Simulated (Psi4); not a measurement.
# DSD-PBEP86/def2-SVPD (density fitting for correlation) run of BH2SF (SMILES FBS)

What is the vertical singlet–triplet gap of BH2SF at DSD-PBEP86/def2-SVPD (density fitting for correlation)? 

Program for the calculation: Psi4 1.11.

3 further runs of the same task are left out: 3 set aside as unsound or not needed.

### 1 The structure to begin with

BH2SF has 5 atoms, charge 0, and is taken as a singlet. SMILES: `FBS`. Geometry: relaxed at PBE0-D4/def2-TZVP. This is one conformer, not always the lowest.

Bond lengths: F1–B2 1.322 Å, B2–S3 1.794 Å, B2–H4 1.194 Å, S3–H5 1.342 Å. Angles: F1–B2–S3 117.9°, F1–B2–H4 119.5°, S3–B2–H4 122.6°, B2–S3–H5 94.9°.

### 2 A single-point energy at DSD-PBEP86/def2-SVPD (density fitting for correlation)

File input.json:

```json
{
  "schema_name": "qcschema_input",
  "schema_version": 1,
  "molecule": {
    "schema_name": "qcschema_molecule",
    "schema_version": 2,
    "symbols": ["F", "B", "S", "H", "H"],
    "geometry": [-2.11479251, -1.7119029, -2.02049517, -0.78007894, -0.64080613, -0.20049994, 1.83756968, 1.32016267, -1.09490732, -1.345485, -1.0032556, 1.9534099, 2.4970841, 1.89671811, 1.28425787],
    "molecular_charge": 0,
    "molecular_multiplicity": 1,
    "fix_symmetry": "c1",
    "fix_com": true,
    "fix_orientation": true
  },
  "driver": "energy",
  "model": {
    "method": "dsd-pbep86",
    "basis": "def2-SVPD"
  },
  "keywords": {
    "reference": "rks",
    "puream": true,
    "e_convergence": 1e-09,
    "d_convergence": 1e-08,
    "scf_type": "pk",
    "dft_radial_points": 99,
    "dft_spherical_points": 590,
    "num_frozen_docc": 7
  }
}
```

The run is started by

```bash
$ psi4 --qcschema input.json -n 1 --memory 1600MB
```

stdout:

```text
[...]
  Running in c1 symmetry.
[...]
  Nuclear repulsion =   86.635626934592679
[...]
  Multiplicity = 1
[...]
  Nalpha       = 16
  Nbeta        = 16
[...]
    Number of basis functions: 86
[...]
   @RKS iter   1:  -523.14480878217216   -4.84653e-01   3.66595e-03 DIIS/ADIIS
[...]
   @RKS iter  11:  -523.19004787285678   -1.01181e-11   5.23981e-09 DIIS
[...]
    Orbital Energies [Eh]
    ---------------------
    Doubly Occupied:
       1A    -90.868733     2A    -25.755247     3A     -8.630254
       4A     -7.401127     5A     -6.411335     6A     -6.409188
       7A     -6.407454     8A     -1.474298     9A     -0.925487
      10A     -0.719454    11A     -0.645489    12A     -0.619196
      13A     -0.563888    14A     -0.516103    15A     -0.423564
      16A     -0.375948
[...]
  @RKS Final Energy:  -523.19004787285678
   => Energetics <=
    Nuclear Repulsion Energy =             86.6356269345926790
    One-Electron Energy =                -895.0952171208870141
    Two-Electron Energy =                 296.8909905263659539
    DFT Exchange-Correlation Energy =     -11.6214482129283763
    Empirical Dispersion Energy =           0.0000000000000000
    VV10 Nonlocal Energy =                  0.0000000000000000
    Total Energy =                       -523.1900478728567805
[...]
 Multipole Moments:
 ------------------------------------------------------------------------------------
     Multipole            Electronic (a.u.)      Nuclear  (a.u.)        Total (a.u.)
 ------------------------------------------------------------------------------------
 L = 1.  Multiply by 2.5417464519 to convert [e a0] to [Debye]
 Dipole X            :         -7.3887119            7.6191867            0.2304748
 Dipole Y            :         -3.2102423            3.4049085            0.1946662
 Dipole Z            :         34.0883352          -33.4678056            0.6205296
 Magnitude           :                                                    0.6899786
[...]
```

The result, in JSON:

```text
{
 "driver": "energy",
 "model": {
  "method": "dsd-pbep86",
  "basis": "def2-SVPD"
 },
 "success": true,
 "return_result": -523.412764676531,
 "properties": {
  "calcinfo_nbasis": 86,
  "calcinfo_nmo": 86,
  "calcinfo_nalpha": 16,
  "calcinfo_nbeta": 16,
  "calcinfo_natom": 5,
  "nuclear_repulsion_energy": 86.63562693459268,
  "return_energy": -523.412764676531,
  "scf_one_electron_energy": -895.095217120887,
  "scf_two_electron_energy": 296.89099052636595,
  "scf_xc_energy": -11.621448212928376,
  "scf_dipole_moment": [0.230474772517006, 0.1946661633618607, 0.6205296063994865],
  "scf_total_energy": -523.1900478728568,
  "scf_iterations": 11
 }
}
```

Run time: 14 s. Hardware: 1 thread of Intel Xeon Platinum 8259CL at 2.50GHz (Skylake/Cascade Lake), shared host; peak memory 0.96 GiB.

### 3 The triplet

File job.in:

```
memory 1600 mb

molecule {
  0 3
  F     -1.119100    -0.905900    -1.069200
  B     -0.412800    -0.339100    -0.106100
  S      0.972400     0.698600    -0.579400
  H     -0.712000    -0.530900     1.033700
  H      1.321400     1.003700     0.679600
  symmetry c1
}

set {
  basis def2-SVPD
  reference uks
  puream true
  e_convergence 1e-09
  d_convergence 1e-08
  scf_type pk
  dft_radial_points 99
  dft_spherical_points 590
  num_frozen_docc 7
  maxiter 200
}

e_tot, wfn = energy('dsd-pbep86', return_wfn=True)
```

The run is started by

```bash
$ psi4 job.in job.out -n 1
```

job.out:

```text
[...]
  Running in c1 symmetry.
[...]
  Nuclear repulsion =   86.635626912480006
[...]
  Multiplicity = 3
[...]
  Nalpha       = 17
  Nbeta        = 15
[...]
    Number of basis functions: 86
[...]
   @UKS iter   1:  -522.91411685360538   -2.53961e-01   4.29773e-03 ADIIS/DIIS
[...]
   @UKS iter  16:  -522.99144986653710   -6.82121e-12   4.20923e-09 DIIS
[...]
   @S^2 Observed:                2.016475215E+00
[...]
    Orbital Energies [Eh]
    ---------------------
    Alpha Occupied:
       1A    -90.983405     2A    -25.696790     3A     -8.741410
       4A     -7.306772     5A     -6.534295     6A     -6.518544
       7A     -6.514957     8A     -1.420797     9A     -1.026634
      10A     -0.686586    11A     -0.620389    12A     -0.594318
      13A     -0.569259    14A     -0.557481    15A     -0.519467
      16A     -0.420065    17A     -0.172057
    Alpha Virtual:
      18A      0.024021    19A      0.052153    20A      0.070586
      21A      0.072566    22A      0.085283    23A      0.113087
      24A      0.146942    25A      0.147593    26A      0.177579
[...]
  @UKS Final Energy:  -522.99144986653710
   => Energetics <=
    Nuclear Repulsion Energy =             86.6356269124800065
    One-Electron Energy =                -894.2146709857238420
    Two-Electron Energy =                 296.2085942460889783
    DFT Exchange-Correlation Energy =     -11.6210000393822366
    Empirical Dispersion Energy =           0.0000000000000000
    VV10 Nonlocal Energy =                  0.0000000000000000
    Total Energy =                       -522.9914498665370957
[...]
 Multipole Moments:
 ------------------------------------------------------------------------------------
     Multipole            Electronic (a.u.)      Nuclear  (a.u.)        Total (a.u.)
 ------------------------------------------------------------------------------------
 L = 1.  Multiply by 2.5417464519 to convert [e a0] to [Debye]
 Dipole X            :         -0.5663161            2.0459332            1.4796171
 Dipole Y            :         -0.5098706            1.6395140            1.1296433
 Dipole Z            :         -2.5356799            2.7032769            0.1675970
 Magnitude           :                                                    1.8690772
[...]
```

Run time: 23 s. Hardware: 1 thread of Intel Xeon Platinum 8259CL at 2.50GHz (Skylake/Cascade Lake), shared host; peak memory 0.95 GiB.

### 4 Summary of results

At DSD-PBEP86/def2-SVPD (density fitting for correlation), 7 core orbitals frozen:

| quantity | value |
| --- | --- |
| singlet: total energy | -523.41276 Eh |
| singlet: HOMO energy (SCF part's orbitals) | -10.23 eV |
| singlet: LUMO energy (SCF part's orbitals) | 1.30 eV |
| singlet: HOMO–LUMO gap (SCF part's orbitals) | 11.53 eV |
| triplet: total energy | -523.20128 Eh |
| triplet: HOMO energy (SCF part's orbitals) (highest over α and β) | -4.68 eV |
| triplet: LUMO energy (SCF part's orbitals) (lowest over α and β) | -3.87 eV |
| triplet: ⟨S²⟩ | 2.016 |
| vertical energy of the triplet above the singlet | 5.755 eV |

In words: At this shape the triplet lies 5.75 eV (555 kJ/mol) above the singlet.
